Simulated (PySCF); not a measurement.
CH₅Si (SMILES C[SiH2-]), charge -1, singlet, at the geometry of the source list (in this run its highest filled SCF level lies above zero, so its values depend strongly on the basis, on diffuse functions most of all). Base run: SVWN5/def2-SVP (PySCF).

Geometry (Å):
```xyz
7

C      0.0000     0.1987    -0.7873
Si     0.0000     0.1987     1.0929
H      0.0000    -0.8210    -1.1791
H     -0.8831     0.7086    -1.1791
H      0.8831     0.7086    -1.1791
H     -1.2048    -0.4969     1.6159
H      1.2048    -0.4969     1.6159
```
Charge -1, spin multiplicity 1.
All else is at PySCF's defaults.
Base energy -328.86311 Eh.

Each row names what was changed in the base input (with any setting that the change needs).

```tsv
change	ΔE vs base (µEh)	SCF cycles
base	0.0	9
conv_tol = 1e-12	0.0	11
conv_tol_grad = 1e-7	0.0	12
level_shift = 0.1 (with mf.max_cycle = 100)	0.0	9
solver = newton	0.0	-
level_shift = 1.0 (with mf.max_cycle = 100)	0.0	56
diis_space = 20	0.0	9
DIIS = ADIIS	0.0	16
init_guess = 1e	0.0	12
conv_tol = 1e-7	0.0	8
conv_tol = 1e-6	0.0	7
init_guess = mod_huckel	0.0	11
init_guess = sap	0.0	12
```
